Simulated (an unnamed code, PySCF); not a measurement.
Gas-phase reaction (SMILES): SC1CCCCC1 + 7 C (CH4) → 6 CC (C2H6) [ethane] + CS (CH4S) [methanethiol]; bond separation energy.

Each molecule is optimised on its own at B3LYP-D3(BJ)/def2-TZVP (unnamed code), one conformer each, not searched for the lowest. Correlated levels leave the core frozen unless marked. Spin-orbit coupling is left out. Non-relativistic. CBS marks a two-point X^-3 extrapolation of the correlation energy; Hartree-Fock from the larger set. The bracket is a focal-point correction in the basis named. Thermal terms are rigid-rotor harmonic-oscillator values from B3LYP-D3(BJ) frequencies (unnamed code or PySCF) at 298.15 K and 1 atm. 1 Eh = 627.5095 kcal/mol.

```
species    E, RI-MP2/CBS(cc-pV(T+d)Z,cc-pV(Q+d)Z)+[CCSD(T)-MP2]/cc-pV(T+d)Z (unnamed code) (Eh)  E, wB97M-V/def2-TZVPD (unnamed code) (Eh)  H - E (Eh)
---------  ------------------------------------------------------------------------------  -----------------------------------  ----------
SC1CCCCC1                                                                      -633.33106                           -634.01276     0.17762
C (CH4)                                                                         -40.46125                            -40.49098     0.04840
CC (C2H6)                                                                       -79.71807                            -79.79204     0.07887
CS (CH4S)                                                                      -438.22452                           -438.67275     0.05042
```

Problem. Work out ΔE and ΔH at 298.15 K at the first level, then ΔH at the second.

Solution. 
1. ΔE = [6×(-79.71807) + (-438.22452)] - [(-633.33106) + 7×(-40.46125)] = 0.02687 Eh = 16.9 kcal/mol at RI-MP2/CBS(cc-pV(T+d)Z,cc-pV(Q+d)Z)+[CCSD(T)-MP2]/cc-pV(T+d)Z.
2. The terms H - E add up to 0.00722 Eh, so ΔH = (0.02687 + (0.00722))×627.5095 = 21.4 kcal/mol.
3. At wB97M-V/def2-TZVPD the same steps give ΔE = 15.5 and ΔH = 20.0 kcal/mol, a shift of -1.4 from the first level.
4. Tabulated enthalpies of formation (SC1CCCCC1 -23.0 kcal/mol, CRC Handbook; C (CH4) -17.8 kcal/mol, ATcT 1.112; CC (C2H6) -20.0 kcal/mol, ATcT 1.112; CS (CH4S) -5.5 kcal/mol, G2/97 table) give ΔH = 22.1, so the errors are -0.7 and -2.1 kcal/mol; the tables hold anharmonic motion, scalar relativity, and any other conformers, which both levels lack, and core correlation, which the frozen-core level lacks. G2/97 and CRC values are older and not checked against later work.
